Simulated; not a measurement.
The input, for the program:

```yaml
crystal:
  periodic: [false, false, false]
  atoms:
    - {symbol: F, position_ang: [0.000000, 0.000000, -1.903100]}
    - {symbol: Al, position_ang: [0.000000, 0.000000, -0.254900]}
    - {symbol: Ge, position_ang: [0.000000, 0.000000, 2.158000]}
basis:
  gaussian: {orbitals: 6-31G}
magnetization: {spin_polarized: true, initial_magnetization: 2}
correlation: {method: mp2, electrons: outside_noble_gas}
scf: {lower_state_search: light}
```

```sh
$ dft run in.yaml --threads 1 --pin off --events-out ev --progress --plain --max-ram 2393MiB
```

The program prints:

```
468 factors; integrals over basis functions are off by at most 2.9e-4 eV
mean field evaluation 1: about -65750.9763 eV, gradient 2.0e1 eV
mean field evaluation 2: about -65751.0072 eV, gradient 2.0e1 eV
mean field evaluation 4: about -65752.7371 eV, gradient 1.5e0 eV
mean field evaluation 8: about -65752.7730 eV, gradient 9.2e-2 eV
mean field -65752.77326903 eV, -2416.3698488064 hartree, gradient 5.8e-6 eV, S^2 2.005541; 0 other end points of the search recorded, 0 dependent functions left out
20 core orbitals not correlated: weight in the atoms' cores, before any rotation towards them, 0.999 or more for the frozen orbitals, at most 0.000 for the correlated occupied ones
reference -65752.77326903 eV, -2416.3698488064 hartree; 8, 6 occupied and 23, 25 virtual orbitals, 468 factors
second order -4.97032178 eV of doubles, -0.00000000 eV of singles
Total energy: -65757.74359081 eV, -2416.5525047628 hartree
```

Ran on 1 thread of Arm Neoverse N1, shared host: 1.2 s wall, 0.18 GiB peak host memory.
